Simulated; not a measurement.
# Ge (I4₁/amd, No. 141, 2 atoms in the cell; start mp-78; high-pressure phase, here relaxed at zero pressure): properties by level of theory

```
level (code)         lattice constant a (Å)  lattice parameter c (Å)
-------------------  ----------------------  -----------------------
PBE                          5.201                    2.854
PBE-D3(BJ)                   5.133                        ?
r²SCAN                       5.133                    2.833
r²SCAN-D4                    5.126                    2.804
```

Problem. Complete the blanks.

Solution. 
- PBE-D3(BJ), lattice parameter c (Å): 2.810

Caveats: the relaxation could not lower the start's symmetry, so the cell can be a saddle point above a distorted one (PBE, PBE-D3(BJ), r²SCAN, r²SCAN-D4). The program's density-functional and Hartree–Fock values are scalar-relativistic unless marked +SOC, with PAW data made under PBE.

A start named mp-… is a Materials Project structure, which need not be a measured phase.
